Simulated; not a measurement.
The same path of AlFH₂ (4 atoms, charge 0, multiplicity 1) was run twice with different band settings. Lost on the way: Al1–F2, Al1–H3. Made: F2–H3.

Theory: RKS B3LYP-D4/def2-TZVP.

Relaxed end points:

```xyz
4
Properties=species:S:1:pos:R:3
Al 0.402 0.000 0.175
F 0.447 0.000 1.829
H 1.781 0.000 -0.576
H -1.017 0.000 -0.497
```

```xyz
4
Properties=species:S:1:pos:R:3
Al -0.045 0.000 -0.944
F 1.309 0.000 1.471
H 1.942 0.000 0.784
H -1.594 0.000 -0.380
```

Common settings: movable images 5; climbing image yes; optimiser quadratic models (default); start path through a guess of the saddle point; force threshold 0.05 eV/Å; iteration limit 60; end points relaxed.

| run | spring |
| --- | --- |
| 1 | 5.0 eV/Å² |
| 2 | 2.0 to 10.0 eV/Å², energy-weighted |

(1) What does each run give, and how far can it be trusted?

## Answers

(1) Run 1: converged after 8 iterations, highest image 3.467 eV above the first end. Neighbouring images differ by up to 1.4 eV, so the band resolves the path poorly. A vibrational analysis at the climbing image gives one clearly imaginary mode, 1250i cm⁻¹: a first-order saddle point.
Run 2: converged after 7 iterations, highest image 3.467 eV above the first end. Neighbouring images differ by up to 1.9 eV, so the band resolves the path poorly. Another band between the same ends (5 images) ends at a top of the same energy, where a vibrational analysis finds 1 clearly imaginary mode.
The orbitals stay closed-shell, which can raise the energy where a bond breaks towards radicals; this wasn't checked here.

Wall-clock times: B3LYP-D4/def2-TZVP relaxation (2 runs, 4 atoms), 4.8 to 6.8 s each; B3LYP-D4/def2-TZVP vibrational analysis, 11 s; B3LYP-D4/def2-TZVP path search (2 runs, 4 atoms), 41 to 44 s each. They ran on one thread of Arm Neoverse V2. Launch command: `dft run input.yaml --threads 1 --pin off --max-ram 2048MiB --backend cpu --events-out ev --progress --plain --runs-dir out`. Each time covers all that its run computed. The hosts were shared, so the times are rough. The program was a development build.
